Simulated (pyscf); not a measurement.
**Four-centre exchange: H₂Ga–AsH₂ + SiH₄ -> H₃Si–AsH–GaH₂ + H₂**

Gas phase, singlet surface, charge 0. Bonds broken: As1–H3, Si7–H8. Bonds formed: As1–Si7, H3–H8. PySCF, gas phase, ωB97X-D3(BJ)/def2-SVP geometries.

Transition state (Å):

```xyz
11

As    -0.7286     1.2444    -0.1401
Ga     1.0704    -0.2465    -0.6132
H     -0.1766     1.0514     1.5110
H     -0.6285     2.0783    -1.4380
H      1.6830    -0.3295    -2.0514
H      1.5673    -1.1545     0.5617
Si    -1.7707    -0.8631     1.1443
H     -0.4854     0.1194     1.8445
H     -2.9044    -0.2170     1.8591
H     -1.2623    -2.0458     1.9115
H     -2.2788    -1.4741    -0.1222
```

One imaginary mode, 1533i cm⁻¹; descent along it reached the two sides named, in the forms told below.

| bond | change | reactant side (Å) | saddle | product side |
|---|---|---|---|---|
| As1–H3 | breaks | 1.518 | 1.752 | 3.2 |
| Si7–H8 | breaks | 1.484 | 1.763 | 3.3 |
| As1–Si7 | forms | 3.6 | 2.7 | 2.355 |
| H3–H8 | forms | 3.8 | 1.037 | 0.761 |

Electronic energies relative to the separated reactants (kJ/mol):

| level | barrier | reaction energy | reverse barrier |
|---|---|---|---|
| ωB97X-D3(BJ)/def2-TZVP | 239.3 | -41.6 | 280.8 |
| PBE/def2-TZVP | 204.1 | -22.9 | 227.0 |
| r²SCAN/def2-TZVP | 220.3 | -26.2 | 246.5 |
| B3LYP-D3(BJ)/def2-TZVP | 235.5 | -13.2 | 248.7 |
| PBE0-D3(BJ)/def2-TZVP | 218.1 | -26.7 | 244.9 |
| M06-2X/def2-TZVP | 247.6 | -25.5 | 273.1 |
| ωB97M-D3(BJ)/def2-TZVP | 251.6 | -12.9 | 264.5 |
| HF/def2-TZVP | 364.8 | +32.4 | 332.4 |

With ωB97M-D3(BJ)/def2-TZVP energies and thermal terms (ideal gas, 1 atm, RRHO with modes under 100 cm⁻¹ raised to 100, one conformer, R ln 2 for chiral ones without a mode under 150 cm⁻¹), in kJ/mol:

```
T (K)    ΔH‡    ΔG‡     ΔH    ΔG
-----  -----  -----  -----  ----
298    245.4  287.4  -16.3  -7.5
600    247.8  329.2  -10.9  -0.7
900    251.5  369.2   -7.2  +3.5
1200   255.2  407.8   -4.9  +6.6
```

On the reactant side the descent ends in a complex (not fully relaxed), 27.2 kJ/mol under the separated species and 266.5 kJ/mol under the saddle at ωB97X-D3(BJ)/def2-TZVP. H₃Si–AsH–GaH₂ is folded, with a close Ga···Si contact; this is no ordinary dative bond, as the silicon has no lone pair. One saddle was located; it need not be the lowest between these sides. Elements up to Kr have no core potential and no relativistic terms here.
